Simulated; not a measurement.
The cluster C₄⁻. The state is a doublet with charge -1. Geometry relaxed at PBE-D4/def2-TZVPD.

```xyz
4

C     0.6341    0.0106    0.2142
C    -1.8509   -0.0309   -0.6253
C     1.8509    0.0309    0.6253
C    -0.6341   -0.0106   -0.2142
```

The structure comes from a short search, and lower isomers may exist.

Estimate the harmonic wavenumbers at UKS PBE-D4/def2-TZVPD (unscaled). Is this a minimum?

194, 218, 313, 373, 897, 1710, 2029 cm⁻¹. Yes, no mode is imaginary beyond noise. Zero-point energy 34.3 kJ/mol. Hardware: 4 threads of Arm Neoverse V1 on a shared host. Wall time 81 s.
